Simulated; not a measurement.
Job for the program: R-B3LYP-D3(BJ)/def2-TZVP on SO2 (SMILES O=S=O), 2S+1 = 1, a spin state set in the input, which need not be the lowest.

Input:
```yaml
crystal:
  periodic: [false, false, false]
  atoms:
    - {symbol: O, position_ang: [-1.21289768, -0.27829169, -0.00000000]}
    - {symbol: S, position_ang: [-0.01073885, 0.50395660, 0.00000000]}
    - {symbol: O, position_ang: [1.22363654, -0.22566490, 0.00000000]}
basis:
  gaussian:
    orbitals: def2-TZVP
hamiltonian:
  xc: b3lyp
  dispersion: d3bj
relax: {f_tol: 0.003, max_steps: 120}
```

It printed:

```
WARN dft: RAYON_NUM_THREADS=1 ignored (pool sized by the plan → 1); use --threads N
Functional definition: B3LYP
integrals: 0.02 GiB planned
573 factors; their error is unknown
mean field: 0.25 GiB planned
mean field evaluation 1: about -14922.8776 eV, gradient 7.3e1 eV
mean field evaluation 2: about -14892.1857 eV, gradient 1.5e2 eV
mean field evaluation 4: about -14931.4347 eV, gradient 2.9e0 eV
mean field evaluation 8: about -14931.4797 eV, gradient 1.6e-1 eV
mean field evaluation 16: about -14931.4797 eV, gradient 7.5e-5 eV
mean field -14931.47969808 eV, -548.7217579839 hartree, gradient 7.5e-5 eV, S^2 0.000000; 0 other end points of the search recorded, 0 dependent functions left out
the calculation of the forces begins
reference -14931.47986589 eV, -548.7217641511 hartree; 16, 16 occupied and 83, 83 virtual orbitals, 573 factors
relax step   1: F+E_penalty+E_count = -14931.54887816 eV  Δ(F+E_penalty+E_count) = +0.000e0 eV  max|allowed force component| = 5.074e-1 eV/Å  Δτ_max = 0.0000 Å  (28 SCF iters, accepted)
these checks for a lower state are left out or cut short: starts, cluster_reference, orbital_swaps, neighbouring_geometries, increment
integrals: 0.02 GiB planned
573 factors; their error is unknown
mean field: 0.25 GiB planned
mean field -14931.48585713 eV, -548.7219843249 hartree, gradient 1.3e-5 eV, S^2 0.000000; 0 other end points of the search recorded, 0 dependent functions left out
the calculation of the forces begins
reference -14931.48602515 eV, -548.7219904996 hartree; 16, 16 occupied and 83, 83 virtual orbitals, 573 factors
relax step   2: F+E_penalty+E_count = -14931.55499274 eV  Δ(F+E_penalty+E_count) = -6.115e-3 eV  max|allowed force component| = 2.882e-1 eV/Å  Δτ_max = 0.0066 Å  (32 SCF iters, accepted)
these checks for a lower state are left out or cut short: starts, cluster_reference, orbital_swaps, neighbouring_geometries, increment
integrals: 0.02 GiB planned
573 factors; their error is unknown
mean field: 0.25 GiB planned
mean field evaluation 32: about -14931.4921 eV, gradient 1.7e-5 eV
mean field -14931.49212676 eV, -548.7222147296 hartree, gradient 1.7e-5 eV, S^2 0.000000; 0 other end points of the search recorded, 0 dependent functions left out
the calculation of the forces begins
reference -14931.49229518 eV, -548.7222209188 hartree; 16, 16 occupied and 83, 83 virtual orbitals, 573 factors
relax step   3: F+E_penalty+E_count = -14931.56116409 eV  Δ(F+E_penalty+E_count) = -6.171e-3 eV  max|allowed force component| = 1.603e-2 eV/Å  Δτ_max = 0.0152 Å  (31 SCF iters, accepted)
these checks for a lower state are left out or cut short: starts, cluster_reference, orbital_swaps, neighbouring_geometries, increment
integrals: 0.02 GiB planned
573 factors; their error is unknown
mean field: 0.25 GiB planned
mean field -14931.49212966 eV, -548.7222148363 hartree, gradient 4.2e-5 eV, S^2 0.000000; 0 other end points of the search recorded, 0 dependent functions left out
the calculation of the forces begins
reference -14931.49229808 eV, -548.7222210254 hartree; 16, 16 occupied and 83, 83 virtual orbitals, 573 factors
relax step   4: F+E_penalty+E_count = -14931.56116696 eV  Δ(F+E_penalty+E_count) = -2.862e-6 eV  max|allowed force component| = 1.092e-4 eV/Å  Δτ_max = 0.0003 Å  (21 SCF iters, accepted)
integrals: 0.02 GiB planned
573 factors; their error is unknown
mean field: 0.25 GiB planned
mean field -14931.49212966 eV, -548.7222148363 hartree, gradient 4.2e-5 eV, S^2 0.000000; 1 other end points of the search recorded, 0 dependent functions left out
the calculation of the forces begins
reference -14931.49229808 eV, -548.7222210254 hartree; 16, 16 occupied and 83, 83 virtual orbitals, 573 factors
Total energy: -14931.56133537 eV, -548.7247580991 hartree
Atom 0 at    -1.233137    -0.270490    -0.000000 Å, force     0.000109    -0.000012    -0.000000 eV/Å
Atom 1 at    -0.010515     0.487560     0.000000 Å, force    -0.000061     0.000062     0.000000 eV/Å
Atom 2 at     1.243652    -0.217070    -0.000000 Å, force    -0.000048    -0.000050    -0.000000 eV/Å
Dipole moment:    -0.007894     0.366073    -0.000000 e Å
```

The run converged.

Cost: roughly 4 core-seconds.
